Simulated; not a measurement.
**triplet C3H6S2: levels of theory compared**

We compute a comparison of 6 runs (UHF/STO-3G, UHF/3-21G, U-wB97X/def2-SVP, UB3LYP/def2-SVP, UCAM-B3LYP/def2-SVP, USVWN5/def2-SVP) of triplet C3H6S2. 

The calculation is run with an electronic-structure code.

36 further runs of the same task are left out: 36 set aside as unsound or not needed. Runs told in other sessions of the task aren't counted.

### 1 The structure to begin with

C3H6S2 has 11 atoms, charge 0, and is taken as a triplet. SMILES of the parent species: `C1CSCS1`. Geometry: relaxed at PBE0-D4/def2-TZVP. This is one conformer, not always the lowest. That shape belongs to the parent species and isn't relaxed for this state.

Bond lengths: C1–C2 1.513 Å, C2–S3 1.813 Å, S3–C4 1.822 Å, C1–S5 1.801 Å, C4–S5 1.798 Å, C1–H6 1.092 Å, C1–H7 1.092 Å, C2–H8 1.093 Å, C2–H9 1.091 Å, C4–H10 1.090 Å, C4–H11 1.091 Å. Some angles: C1–C2–S3 108.3°, C2–C1–S5 107.1°, C2–S3–C4 97.3°, S3–C4–S5 109.6°, C1–S5–C4 93.9°, C1–C2–H8 111.4°, C1–C2–H9 110.7°, S3–C2–H8 107.4°, S3–C2–H9 109.8°, C2–C1–H6 111.7°.

### 2 A single-point energy at UHF/STO-3G (run 1)

Contents of molecule.yaml:

```yaml
crystal:
  periodic: [false, false, false]
  atoms:
    - symbol: C
      position_ang: [-0.884140, 0.667400, 0.338740]
    - symbol: C
      position_ang: [-0.052770, -0.244590, 1.214210]
    - symbol: S
      position_ang: [0.856960, -1.389600, 0.143020]
    - symbol: C
      position_ang: [0.834790, -0.363800, -1.362210]
    - symbol: S
      position_ang: [0.194950, 1.270030, -0.970780]
    - symbol: H
      position_ang: [-1.248450, 1.536470, 0.891130]
    - symbol: H
      position_ang: [-1.738290, 0.135820, -0.086800]
    - symbol: H
      position_ang: [-0.681680, -0.845980, 1.875110]
    - symbol: H
      position_ang: [0.648260, 0.334130, 1.817040]
    - symbol: H
      position_ang: [1.849710, -0.244340, -1.742040]
    - symbol: H
      position_ang: [0.220690, -0.855530, -2.117420]
basis:
  gaussian: {orbitals: STO-3G}
magnetization: {spin_polarized: true, initial_magnetization: 2}
output: {orbitals: {seedname: orbitals}}
hamiltonian: {xc: hf}
accuracy: high
```

The run is started by

```bash
dft run molecule.yaml --threads 1 --pin off --max-ram 3480MiB --events-out events.jsonl --progress --plain --runs-dir runs
```

The log of the run:

```text
Warning: RAYON_NUM_THREADS=1 ignored (pool sized by the plan → 1); use --threads N
Functional definition: HF
  name "HF"
  exchange = exact_x
  correlation = 0
857 factors; integrals over basis functions are off by at most 2.2e-8 eV
mean field evaluation 1: about -24536.5314 eV, gradient 1.3e1 eV
mean field evaluation 2: about -24536.8689 eV, gradient 1.3e1 eV
mean field evaluation 4: about -24538.6820 eV, gradient 2.6e0 eV
mean field evaluation 8: about -24538.5835 eV, gradient 1.7e0 eV
mean field evaluation 16: about -24540.2002 eV, gradient 4.2e-2 eV
mean field evaluation 32: about -24540.0963 eV, gradient 4.8e-2 eV
mean field evaluation 64: about -24534.9680 eV, gradient 1.0e1 eV
mean field evaluation 96: about -24540.0976 eV, gradient 1.8e-3 eV
mean field evaluation 128: about -24538.5409 eV, gradient 2.1e-3 eV
mean field -24540.19873858 eV, -901.8356696986 hartree, gradient 2.6e-8 eV, S^2 2.017619; 3 other end points of the search recorded, 0 dependent functions left out
reference -24540.19873858 eV, -901.8356696986 hartree; 29, 27 occupied and 10, 12 virtual orbitals, 857 factors
Total energy: -24540.19873858 eV, -901.8356696986 hartree
```

Run time: 2.8 s. Hardware: 1 thread of Arm Neoverse V1, shared host; peak memory 0.12 GiB.

### 3 A single-point energy at UHF/3-21G (run 2)

Contents of molecule.yaml:

```yaml
basis:
  gaussian:
    orbitals: 3-21G.json
crystal:
  periodic: [false, false, false]
  atoms:
    - {symbol: C, position_ang: [-0.884140, 0.667400, 0.338740]}
    - {symbol: C, position_ang: [-0.052770, -0.244590, 1.214210]}
    - {symbol: S, position_ang: [0.856960, -1.389600, 0.143020]}
    - {symbol: C, position_ang: [0.834790, -0.363800, -1.362210]}
    - {symbol: S, position_ang: [0.194950, 1.270030, -0.970780]}
    - {symbol: H, position_ang: [-1.248450, 1.536470, 0.891130]}
    - {symbol: H, position_ang: [-1.738290, 0.135820, -0.086800]}
    - {symbol: H, position_ang: [-0.681680, -0.845980, 1.875110]}
    - {symbol: H, position_ang: [0.648260, 0.334130, 1.817040]}
    - {symbol: H, position_ang: [1.849710, -0.244340, -1.742040]}
    - {symbol: H, position_ang: [0.220690, -0.855530, -2.117420]}
hamiltonian:
  xc: hf
accuracy: high
output: {orbitals: {seedname: orbitals}}
magnetization:
  spin_polarized: true
  initial_magnetization: 2
```

The basis set 3-21G is read from a file made from the Basis Set Exchange's data (not shown).

The run is started by

```bash
dft run molecule.yaml --threads 1 --pin off --max-ram 3480MiB --events-out events.jsonl --progress --plain --runs-dir runs
```

The log of the run, shortened:

```text
Warning: RAYON_NUM_THREADS=1 ignored (pool sized by the plan → 1); use --threads N
[... 2 set-up lines as earlier in the session ...]
[...]
1630 factors; integrals over basis functions are off by at most 4.1e-9 eV
[...]
mean field -24690.44071247 eV, -907.3569604015 hartree, gradient 6.1e-8 eV, S^2 2.016834; 3 other end points of the search recorded, 0 dependent functions left out
reference -24690.44071247 eV, -907.3569604015 hartree; 29, 27 occupied and 36, 38 virtual orbitals, 1630 factors
Total energy: -24690.44071247 eV, -907.3569604015 hartree
```

Run time: 8.7 s. Hardware: 1 thread of Arm Neoverse V1, shared host; peak memory 0.27 GiB.

Runs 3 to 4 aren't shown in full; the table further down has their settings and results.

### 4 The energy at UCAM-B3LYP/def2-SVP (run 5)

Contents of input.yaml:

```yaml
crystal:
  periodic: [false, false, false]
  atoms:
    - {symbol: C, position_ang: [-0.884140, 0.667400, 0.338740]}
    - {symbol: C, position_ang: [-0.052770, -0.244590, 1.214210]}
    - {symbol: S, position_ang: [0.856960, -1.389600, 0.143020]}
    - {symbol: C, position_ang: [0.834790, -0.363800, -1.362210]}
    - {symbol: S, position_ang: [0.194950, 1.270030, -0.970780]}
    - {symbol: H, position_ang: [-1.248450, 1.536470, 0.891130]}
    - {symbol: H, position_ang: [-1.738290, 0.135820, -0.086800]}
    - {symbol: H, position_ang: [-0.681680, -0.845980, 1.875110]}
    - {symbol: H, position_ang: [0.648260, 0.334130, 1.817040]}
    - {symbol: H, position_ang: [1.849710, -0.244340, -1.742040]}
    - {symbol: H, position_ang: [0.220690, -0.855530, -2.117420]}
basis:
  gaussian:
    orbitals: def2-SVP
magnetization:
  spin_polarized: true
  initial_magnetization: 2
hamiltonian:
  xc: {name: CAM-B3LYP}
accuracy: high
output: {orbitals: {seedname: orbitals}}
```

The run is started by

```bash
dft run input.yaml --threads 1 --pin off --max-ram 3480MiB --events-out events.jsonl --progress --plain --runs-dir runs
```

The log of the run, shortened:

```text
Warning: RAYON_NUM_THREADS=1 ignored (pool sized by the plan → 1); use --threads N
Functional definition: CAM-B3LYP
  name "CAM-B3LYP"
[...]
2572 factors; integrals over basis functions are off by at most 4.0e-9 eV
467 factors; integrals over basis functions are off by at most 1.5e-9 eV
[...]
mean field -24863.67547292 eV, -913.7232204251 hartree, gradient 3.0e-8 eV, S^2 2.007166; 4 other end points of the search recorded, 0 dependent functions left out
reference -24863.67549362 eV, -913.7232211862 hartree; 29, 27 occupied and 79, 81 virtual orbitals, 2572 factors
Total energy: -24863.67549362 eV, -913.7232211862 hartree
```

It took 34 s on 1 thread of Arm Neoverse V1, shared host; peak memory 0.72 GiB.

### 5 The energy at USVWN5/def2-SVP (run 6)

Contents of run.yaml:

```yaml
crystal:
  periodic: [false, false, false]
  atoms:
    - {symbol: C, position_ang: [-0.884140, 0.667400, 0.338740]}
    - {symbol: C, position_ang: [-0.052770, -0.244590, 1.214210]}
    - {symbol: S, position_ang: [0.856960, -1.389600, 0.143020]}
    - {symbol: C, position_ang: [0.834790, -0.363800, -1.362210]}
    - {symbol: S, position_ang: [0.194950, 1.270030, -0.970780]}
    - {symbol: H, position_ang: [-1.248450, 1.536470, 0.891130]}
    - {symbol: H, position_ang: [-1.738290, 0.135820, -0.086800]}
    - {symbol: H, position_ang: [-0.681680, -0.845980, 1.875110]}
    - {symbol: H, position_ang: [0.648260, 0.334130, 1.817040]}
    - {symbol: H, position_ang: [1.849710, -0.244340, -1.742040]}
    - {symbol: H, position_ang: [0.220690, -0.855530, -2.117420]}
basis:
  gaussian:
    orbitals: def2-SVP
magnetization:
  spin_polarized: true
  initial_magnetization: 2
hamiltonian:
  xc: {name: SVWN5}
accuracy: high
output: {orbitals: {seedname: orbitals}}
```

The run is started by

```bash
dft run run.yaml --threads 1 --pin off --max-ram 3480MiB --events-out events.jsonl --progress --plain --runs-dir runs
```

The log of the run:

```text
Warning: RAYON_NUM_THREADS=1 ignored (pool sized by the plan → 1); use --threads N
Functional definition: SVWN5
  name "SVWN5"
  exchange = slater_x
  correlation = vwn5_c
2572 factors; integrals over basis functions are off by at most 4.0e-9 eV
mean field evaluation 1: about -24747.6876 eV, gradient 5.2e1 eV
mean field evaluation 2: about -24709.4142 eV, gradient 9.5e1 eV
mean field evaluation 4: about -24753.2769 eV, gradient 3.3e1 eV
mean field evaluation 8: about -24761.5182 eV, gradient 3.8e0 eV
mean field evaluation 16: about -24761.6341 eV, gradient 2.2e-3 eV
mean field evaluation 32: about -24759.1962 eV, gradient 8.0e0 eV
mean field -24761.63412997 eV, -909.9732702379 hartree, gradient 9.3e-8 eV, S^2 2.001148; 5 other end points of the search recorded, 0 dependent functions left out
reference -24761.63413321 eV, -909.9732703570 hartree; 29, 27 occupied and 79, 81 virtual orbitals, 2572 factors
Total energy: -24761.63413321 eV, -909.9732703570 hartree
```

Run time: 18 s. Hardware: 1 thread of Arm Neoverse V1, shared host; peak memory 0.4 GiB.

### 6 All runs side by side

```csv
run,level,energy (Eh),HOMO energy (eV),⟨S²⟩,wall time
1,UHF/STO-3G,-901.835670,0.31,2.018,2.8 s
2,UHF/3-21G,-907.356960,-3.54,2.017,8.7 s
3,U-wB97X/def2-SVP,-913.744336,-3.57,2.008,1.8 min
4,UB3LYP/def2-SVP,-913.817667,-1.31,2.005,52 s
5,UCAM-B3LYP/def2-SVP,-913.723221,-2.66,2.007,34 s
6,USVWN5/def2-SVP,-909.973270,-0.78,2.001,18 s
```

### 7 What came out

| quantity | value |
| --- | --- |
| run 6: total energy | -909.97327 Eh |
| run 6: HOMO energy (highest over α and β) | -0.78 eV |
| run 6: ⟨S²⟩ | 2.001 |

In words: Totals of different functionals can't be ranked against each other. In run 1 the basis is minimal, so the values are rough. All runs together took 3.7 min, the longest 1.8 min.
